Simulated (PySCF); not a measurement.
# O-, O, O+: electron affinity and excitation energies in aug-cc-pCVTZ-DK, part 3 of 4

Each state of oxygen is computed at each level; their differences give the electron affinity and excitation energy. How far do the methods differ?

PySCF 2.14.0; aug-cc-pCVTZ-DK, the spin-free X2C one-electron Hamiltonian (Gaussian nucleus). The scripts are equivalent inputs of a driver's runs. Earlier steps stand in the parts before.

## 6. O [He] 2s1 2p5, s spin flipped: the ladder of methods

Level: UHF.

Input file input.py:

```python
from pyscf import gto, scf, dft, mp, cc
import basis_set_exchange as bse
mol = gto.M(atom="O 0 0 0", charge=0, spin=0, symmetry="D2h",
            basis=gto.basis.parse(bse.get_basis("aug-cc-pCVTZ-DK", elements=["O"], fmt="nwchem")),
            nucmod="G")
mf = scf.UHF(mol).sfx2c1e()
mf.irrep_nelec = {'Ag': (1, 2), 'B1u': (1, 1), 'B2u': (1, 1), 'B3u': (1, 0)}
mf.kernel()
```

The program printed:

```text
damping factor = 0
level_shift factor = 0
DIIS = <class 'pyscf.scf.diis.CDIIS'>
diis_start_cycle = 1
diis_space = 10
diis_damp = 0
SCF conv_tol = 1e-09
SCF conv_tol_grad = None
number electrons alpha = 4  beta = 4
cycle= 1 E= -74.0774256861566  delta_E= -0.00337  |g|= 0.0218  |ddm|= 0.031
cycle= 2 E= -74.0775815116431  delta_E= -0.000156  |g|= 0.00488  |ddm|= 0.00749
cycle= 3 E= -74.0775913541058  delta_E= -9.84e-06  |g|= 0.00037  |ddm|= 0.00272
cycle= 4 E= -74.0775915138833  delta_E= -1.6e-07  |g|= 0.000163  |ddm|= 0.000734
cycle= 5 E= -74.0775915491437  delta_E= -3.53e-08  |g|= 8.16e-05  |ddm|= 0.000438
cycle= 6 E= -74.0775915567384  delta_E= -7.59e-09  |g|= 1.33e-05  |ddm|= 0.000304
cycle= 7 E= -74.0775915569299  delta_E= -1.92e-10  |g|= 4.07e-06  |ddm|= 4.15e-05
converged SCF energy = -74.0775915569299  <S^2> = 1.0132803  2S+1 = 2.2479149
```

CPU time 1.2 s on a shared host, the integrals not counted.

Orbital energies by shell (radii are means over both spins):

| shell | electrons | mean orbital energy (eV) | spread (eV) | rms radius (bohr) |
| --- | --- | --- | --- | --- |
| 1s β | 1 | -565.58 | 0 | 0.231 |
| 1s α | 1 | -563.92 | 0 | 0.231 |
| 2s β | 1 | -35.744 | 0 | 1.24 |
| 2p β | 2 | -17.931 | 0 | 1.45 |
| 2p α | 3 | -14.659 | 2.755 | 1.45 |

⟨S²⟩ = 1.013, ⟨L²⟩ = 2.02.

Spin-orbit constants on these orbitals (cm⁻¹; bare nucleus, screened nucleus, mean field): 2p 229.5, 172.1, 147.5.

With the s spin flipped the determinant is a mixture of two multiplicities, not a spectroscopic state.

Level: LDA.

Changes to input.py:

```diff
@@ -5,3 +5,3 @@
             nucmod="G")
-mf = scf.UHF(mol).sfx2c1e()
+mf = dft.UKS(mol, xc="LDA,VWN").sfx2c1e()
 mf.irrep_nelec = {'Ag': (1, 2), 'B1u': (1, 1), 'B2u': (1, 1), 'B3u': (1, 0)}
```

The program printed:

```text
damping factor = 0
level_shift factor = 0
DIIS = <class 'pyscf.scf.diis.CDIIS'>
diis_start_cycle = 1
diis_space = 10
diis_damp = 0
SCF conv_tol = 1e-09
SCF conv_tol_grad = None
number electrons alpha = 4  beta = 4
XC functionals = LDA,VWN
    P. A. M. Dirac.,  Math. Proc. Cambridge Philos. Soc. 26, 376 (1930)
    F. Bloch.,  Z. Phys. 57, 545 (1929)
    S. H. Vosko, L. Wilk, and M. Nusair.,  Can. J. Phys. 58, 1200 (1980)
cycle= 1 E= -73.983117563436  delta_E= -0.0103  |g|= 0.0345  |ddm|= 0.262
cycle= 2 E= -73.9830593944009  delta_E= 5.82e-05  |g|= 0.0326  |ddm|= 0.0853
cycle= 3 E= -73.9834045298468  delta_E= -0.000345  |g|= 0.00703  |ddm|= 0.0517
cycle= 4 E= -73.9834218285066  delta_E= -1.73e-05  |g|= 0.000262  |ddm|= 0.00947
cycle= 5 E= -73.9834218840618  delta_E= -5.56e-08  |g|= 1.45e-05  |ddm|= 0.000935
cycle= 6 E= -73.9834218841401  delta_E= -7.83e-11  |g|= 7.5e-07  |ddm|= 2.04e-05
converged SCF energy = -73.9834218841401  <S^2> = 1.0006539  2S+1 = 2.2366528
```

CPU time 0.55 s on a shared host, the integrals not counted.

Level: PBE.

Changes to input.py:

```diff
@@ -5,3 +5,3 @@
             nucmod="G")
-mf = dft.UKS(mol, xc="LDA,VWN").sfx2c1e()
+mf = dft.UKS(mol, xc="PBE").sfx2c1e()
 mf.irrep_nelec = {'Ag': (1, 2), 'B1u': (1, 1), 'B2u': (1, 1), 'B3u': (1, 0)}
```

The program printed:

```text
damping factor = 0
level_shift factor = 0
DIIS = <class 'pyscf.scf.diis.CDIIS'>
diis_start_cycle = 1
diis_space = 10
diis_damp = 0
SCF conv_tol = 1e-09
SCF conv_tol_grad = None
number electrons alpha = 4  beta = 4
XC functionals = PBE
    J. P. Perdew, K. Burke, and M. Ernzerhof.,  Phys. Rev. Lett. 77, 3865 (1996)
    J. P. Perdew, K. Burke, and M. Ernzerhof.,  Phys. Rev. Lett. 78, 1396 (1997)
    J. P. Perdew, K. Burke, and M. Ernzerhof.,  Phys. Rev. Lett. 77, 3865 (1996)
    J. P. Perdew, K. Burke, and M. Ernzerhof.,  Phys. Rev. Lett. 78, 1396 (1997)
cycle= 1 E= -74.452122376768  delta_E= -0.00684  |g|= 0.0408  |ddm|= 0.219
cycle= 2 E= -74.4518999326889  delta_E= 0.000222  |g|= 0.0456  |ddm|= 0.111
cycle= 3 E= -74.452608725247  delta_E= -0.000709  |g|= 0.00458  |ddm|= 0.0646
cycle= 4 E= -74.4526169859059  delta_E= -8.26e-06  |g|= 0.000556  |ddm|= 0.00756
cycle= 5 E= -74.4526171272291  delta_E= -1.41e-07  |g|= 2.32e-05  |ddm|= 0.000988
cycle= 6 E= -74.4526171274205  delta_E= -1.91e-10  |g|= 1.56e-06  |ddm|= 3.99e-05
converged SCF energy = -74.4526171274205  <S^2> = 1.0013362  2S+1 = 2.2372628
```

CPU time 0.56 s on a shared host, the integrals not counted.

Level: PBE0.

Changes to input.py:

```diff
@@ -5,3 +5,3 @@
             nucmod="G")
-mf = dft.UKS(mol, xc="PBE").sfx2c1e()
+mf = dft.UKS(mol, xc="PBE0").sfx2c1e()
 mf.irrep_nelec = {'Ag': (1, 2), 'B1u': (1, 1), 'B2u': (1, 1), 'B3u': (1, 0)}
```

The program printed:

```text
damping factor = 0
level_shift factor = 0
DIIS = <class 'pyscf.scf.diis.CDIIS'>
diis_start_cycle = 1
diis_space = 10
diis_damp = 0
SCF conv_tol = 1e-09
SCF conv_tol_grad = None
number electrons alpha = 4  beta = 4
XC functionals = PBE0
    C. Adamo and V. Barone.,  J. Chem. Phys. 110, 6158 (1999)
    M. Ernzerhof and G. E. Scuseria.,  J. Chem. Phys. 110, 5029 (1999)
cycle= 1 E= -74.4164459783552  delta_E= -0.00439  |g|= 0.0319  |ddm|= 0.147
cycle= 2 E= -74.4165864957059  delta_E= -0.000141  |g|= 0.0264  |ddm|= 0.0756
cycle= 3 E= -74.41682199249  delta_E= -0.000235  |g|= 0.00332  |ddm|= 0.0378
cycle= 4 E= -74.4168291877898  delta_E= -7.2e-06  |g|= 0.000354  |ddm|= 0.00844
cycle= 5 E= -74.4168293045936  delta_E= -1.17e-07  |g|= 4.13e-05  |ddm|= 0.00127
cycle= 6 E= -74.4168293052897  delta_E= -6.96e-10  |g|= 2.15e-06  |ddm|= 6.64e-05
converged SCF energy = -74.4168293052897  <S^2> = 1.0027026  2S+1 = 2.238484
```

CPU time 0.74 s on a shared host, the integrals not counted.

Level: r2SCAN.

Changes to input.py:

```diff
@@ -5,3 +5,3 @@
             nucmod="G")
-mf = dft.UKS(mol, xc="PBE0").sfx2c1e()
+mf = dft.UKS(mol, xc="R2SCAN").sfx2c1e()
 mf.irrep_nelec = {'Ag': (1, 2), 'B1u': (1, 1), 'B2u': (1, 1), 'B3u': (1, 0)}
```

The program printed:

```text
damping factor = 0
level_shift factor = 0
DIIS = <class 'pyscf.scf.diis.CDIIS'>
diis_start_cycle = 1
diis_space = 10
diis_damp = 0
SCF conv_tol = 1e-09
SCF conv_tol_grad = None
number electrons alpha = 4  beta = 4
XC functionals = R2SCAN
    J. W. Furness, A. D. Kaplan, J. Ning, J. P. Perdew, and J. Sun.,  J. Phys. Chem. Lett. 11, 8208-8215 (2020)
    J. W. Furness, A. D. Kaplan, J. Ning, J. P. Perdew, and J. Sun.,  J. Phys. Chem. Lett. 11, 9248-9248 (2020)
    J. W. Furness, A. D. Kaplan, J. Ning, J. P. Perdew, and J. Sun.,  J. Phys. Chem. Lett. 11, 8208-8215 (2020)
    J. W. Furness, A. D. Kaplan, J. Ning, J. P. Perdew, and J. Sun.,  J. Phys. Chem. Lett. 11, 9248-9248 (2020)
cycle= 1 E= -74.4432545955327  delta_E= -0.00488  |g|= 0.0371  |ddm|= 0.154
cycle= 2 E= -74.4432958329543  delta_E= -4.12e-05  |g|= 0.0358  |ddm|= 0.0944
cycle= 3 E= -74.4437210588009  delta_E= -0.000425  |g|= 0.00334  |ddm|= 0.0503
cycle= 4 E= -74.4437277813232  delta_E= -6.72e-06  |g|= 0.000413  |ddm|= 0.00787
cycle= 5 E= -74.4437279458076  delta_E= -1.64e-07  |g|= 7.12e-05  |ddm|= 0.00147
cycle= 6 E= -74.4437279479586  delta_E= -2.15e-09  |g|= 3.69e-06  |ddm|= 0.000124
cycle= 7 E= -74.4437279479674  delta_E= -8.85e-12  |g|= 3.8e-07  |ddm|= 8.8e-06
converged SCF energy = -74.4437279479674  <S^2> = 1.0031971  2S+1 = 2.2389257
```

It used 1.6 s of CPU time after the integrals (shared host).

Level: revPBE.

Changes to input.py:

```diff
@@ -5,3 +5,3 @@
             nucmod="G")
-mf = dft.UKS(mol, xc="R2SCAN").sfx2c1e()
+mf = dft.UKS(mol, xc="PBE_R,PBE").sfx2c1e()
 mf.irrep_nelec = {'Ag': (1, 2), 'B1u': (1, 1), 'B2u': (1, 1), 'B3u': (1, 0)}
```

The program printed:

```text
damping factor = 0
level_shift factor = 0
DIIS = <class 'pyscf.scf.diis.CDIIS'>
diis_start_cycle = 1
diis_space = 10
diis_damp = 0
SCF conv_tol = 1e-09
SCF conv_tol_grad = None
number electrons alpha = 4  beta = 4
XC functionals = PBE_R,PBE
    Y. Zhang and W. Yang.,  Phys. Rev. Lett. 80, 890 (1998)
    J. P. Perdew, K. Burke, and M. Ernzerhof.,  Phys. Rev. Lett. 77, 3865 (1996)
    J. P. Perdew, K. Burke, and M. Ernzerhof.,  Phys. Rev. Lett. 78, 1396 (1997)
cycle= 1 E= -74.5092250679567  delta_E= -0.00627  |g|= 0.0391  |ddm|= 0.197
cycle= 2 E= -74.5090564372658  delta_E= 0.000169  |g|= 0.0423  |ddm|= 0.104
cycle= 3 E= -74.5096708547702  delta_E= -0.000614  |g|= 0.00472  |ddm|= 0.0605
cycle= 4 E= -74.5096796995338  delta_E= -8.84e-06  |g|= 0.000585  |ddm|= 0.00791
cycle= 5 E= -74.5096798596667  delta_E= -1.6e-07  |g|= 1.85e-05  |ddm|= 0.00107
cycle= 6 E= -74.5096798597871  delta_E= -1.2e-10  |g|= 2.18e-06  |ddm|= 3.6e-05
converged SCF energy = -74.5096798597871  <S^2> = 1.0013805  2S+1 = 2.2373024
```

It used 0.67 s of CPU time after the integrals (shared host).

Level: BP86.

Changes to input.py:

```diff
@@ -5,3 +5,3 @@
             nucmod="G")
-mf = dft.UKS(mol, xc="PBE_R,PBE").sfx2c1e()
+mf = dft.UKS(mol, xc="B88,P86").sfx2c1e()
 mf.irrep_nelec = {'Ag': (1, 2), 'B1u': (1, 1), 'B2u': (1, 1), 'B3u': (1, 0)}
```

The program printed:

```text
damping factor = 0
level_shift factor = 0
DIIS = <class 'pyscf.scf.diis.CDIIS'>
diis_start_cycle = 1
diis_space = 10
diis_damp = 0
SCF conv_tol = 1e-09
SCF conv_tol_grad = None
number electrons alpha = 4  beta = 4
XC functionals = B88,P86
    A. D. Becke.,  Phys. Rev. A 38, 3098 (1988)
    J. P. Perdew.,  Phys. Rev. B 33, 8822 (1986)
cycle= 1 E= -74.5297112713777  delta_E= -0.00667  |g|= 0.0443  |ddm|= 0.229
cycle= 2 E= -74.529461143058  delta_E= 0.00025  |g|= 0.0494  |ddm|= 0.12
cycle= 3 E= -74.5302793296779  delta_E= -0.000818  |g|= 0.0045  |ddm|= 0.0698
cycle= 4 E= -74.5302873387844  delta_E= -8.01e-06  |g|= 0.000511  |ddm|= 0.00755
cycle= 5 E= -74.5302874650942  delta_E= -1.26e-07  |g|= 1.42e-05  |ddm|= 0.000989
cycle= 6 E= -74.5302874651781  delta_E= -8.39e-11  |g|= 1.97e-06  |ddm|= 3.37e-05
converged SCF energy = -74.5302874651781  <S^2> = 1.0012879  2S+1 = 2.2372196
```

CPU time 0.68 s on a shared host, the integrals not counted.

Level: r2SCANh.

Changes to input.py:

```diff
@@ -5,3 +5,3 @@
             nucmod="G")
-mf = dft.UKS(mol, xc="B88,P86").sfx2c1e()
+mf = dft.UKS(mol, xc="HYB_MGGA_XC_R2SCANH").sfx2c1e()
 mf.irrep_nelec = {'Ag': (1, 2), 'B1u': (1, 1), 'B2u': (1, 1), 'B3u': (1, 0)}
```

The program printed:

```text
damping factor = 0
level_shift factor = 0
DIIS = <class 'pyscf.scf.diis.CDIIS'>
diis_start_cycle = 1
diis_space = 10
diis_damp = 0
SCF conv_tol = 1e-09
SCF conv_tol_grad = None
number electrons alpha = 4  beta = 4
XC functionals = HYB_MGGA_XC_R2SCANH
    M. Bursch, H. Neugebauer, S. Ehlert, and S. Grimme.,  J. Chem. Phys. 156, 134105 (2022)
cycle= 1 E= -74.4322266260665  delta_E= -0.00442  |g|= 0.0337  |ddm|= 0.138
cycle= 2 E= -74.4323476006358  delta_E= -0.000121  |g|= 0.029  |ddm|= 0.0808
cycle= 3 E= -74.4326251436144  delta_E= -0.000278  |g|= 0.00331  |ddm|= 0.0413
cycle= 4 E= -74.432632486303  delta_E= -7.34e-06  |g|= 0.000456  |ddm|= 0.00817
cycle= 5 E= -74.432632720124  delta_E= -2.34e-07  |g|= 6.35e-05  |ddm|= 0.00178
cycle= 6 E= -74.4326327220792  delta_E= -1.96e-09  |g|= 5.38e-06  |ddm|= 0.000124
cycle= 7 E= -74.4326327220997  delta_E= -2.05e-11  |g|= 4.81e-07  |ddm|= 1.33e-05
converged SCF energy = -74.4326327220997  <S^2> = 1.0037245  2S+1 = 2.2393968
```

CPU time 1.5 s on a shared host, the integrals not counted.

Level: PW91.

Changes to input.py:

```diff
@@ -5,3 +5,3 @@
             nucmod="G")
-mf = dft.UKS(mol, xc="HYB_MGGA_XC_R2SCANH").sfx2c1e()
+mf = dft.UKS(mol, xc="PW91,PW91").sfx2c1e()
 mf.irrep_nelec = {'Ag': (1, 2), 'B1u': (1, 1), 'B2u': (1, 1), 'B3u': (1, 0)}
```

The program printed:

```text
damping factor = 0
level_shift factor = 0
DIIS = <class 'pyscf.scf.diis.CDIIS'>
diis_start_cycle = 1
diis_space = 10
diis_damp = 0
SCF conv_tol = 1e-09
SCF conv_tol_grad = None
number electrons alpha = 4  beta = 4
XC functionals = PW91,PW91
    J. P. Perdew. In P. Ziesche and H. Eschrig, editors, Proceedings of the 75. WE-Heraeus-Seminar and 21st Annual International Symposium on Electronic Structure of Solids, 11. Berlin, 1991. Akademie Verlag.
    J. P. Perdew, J. A. Chevary, S. H. Vosko, K. A. Jackson, M. R. Pederson, D. J. Singh, and C. Fiolhais.,  Phys. Rev. B 46, 6671 (1992)
    J. P. Perdew, J. A. Chevary, S. H. Vosko, K. A. Jackson, M. R. Pederson, D. J. Singh, and C. Fiolhais.,  Phys. Rev. B 48, 4978 (1993)
    J. P. Perdew. In P. Ziesche and H. Eschrig, editors, Proceedings of the 75. WE-Heraeus-Seminar and 21st Annual International Symposium on Electronic Structure of Solids, 11. Berlin, 1991. Akademie Verlag.
    J. P. Perdew, J. A. Chevary, S. H. Vosko, K. A. Jackson, M. R. Pederson, D. J. Singh, and C. Fiolhais.,  Phys. Rev. B 46, 6671 (1992)
    J. P. Perdew, J. A. Chevary, S. H. Vosko, K. A. Jackson, M. R. Pederson, D. J. Singh, and C. Fiolhais.,  Phys. Rev. B 48, 4978 (1993)
cycle= 1 E= -74.5065659273602  delta_E= -0.00709  |g|= 0.0517  |ddm|= 0.244
cycle= 2 E= -74.5061134162718  delta_E= 0.000453  |g|= 0.0601  |ddm|= 0.145
cycle= 3 E= -74.5073482562207  delta_E= -0.00123  |g|= 0.00479  |ddm|= 0.0837
cycle= 4 E= -74.5073573489042  delta_E= -9.09e-06  |g|= 0.000571  |ddm|= 0.00789
cycle= 5 E= -74.5073575022625  delta_E= -1.53e-07  |g|= 1.96e-05  |ddm|= 0.00104
cycle= 6 E= -74.5073575024114  delta_E= -1.49e-10  |g|= 1.91e-06  |ddm|= 4.2e-05
converged SCF energy = -74.5073575024114  <S^2> = 1.0013056  2S+1 = 2.2372354
```

CPU time 0.47 s on a shared host, the integrals not counted.

## 7. O [He] 2s1 2p5, s spin flipped, continued

Level: MP2 (valence).

Changes to input.py since step 6:

```diff
@@ -5,4 +5,5 @@
             nucmod="G")
-mf = dft.UKS(mol, xc="PW91,PW91").sfx2c1e()
+mf = scf.UHF(mol).sfx2c1e()
 mf.irrep_nelec = {'Ag': (1, 2), 'B1u': (1, 1), 'B2u': (1, 1), 'B3u': (1, 0)}
 mf.kernel()
+mp.UMP2(mf, frozen=1).kernel()
```

This step left no log, only its results.

CPU time 0.1 s on a shared host, the integrals not counted.

With 6 electrons correlated, the MP2 correlation energy is -0.22328 hartree (-0.04258 same spin, -0.18070 opposite spin); the SCS form gives -0.23104. Largest pairs of shells: 2p-2p -0.1587, 2s-2p -0.0646, 2s-2s 0.0000.

Level: MP2 (valence and next inner shell).

Changes to input.py:

```diff
@@ -8,2 +8,2 @@
 mf.kernel()
-mp.UMP2(mf, frozen=1).kernel()
+mp.UMP2(mf, frozen=0).kernel()
```

No log was kept for this step.

It used 0.1 s of CPU time after the integrals (shared host).

With 8 electrons correlated, the MP2 correlation energy is -0.27806 hartree (-0.05071 same spin, -0.22735 opposite spin); the SCS form gives -0.28972. Largest pairs of shells: 2p-2p -0.1587, 2s-2p -0.0646, 1s-1s -0.0362, 1s-2p -0.0158, 1s-2s -0.0027.

(Part 3 of 4 ends here.)
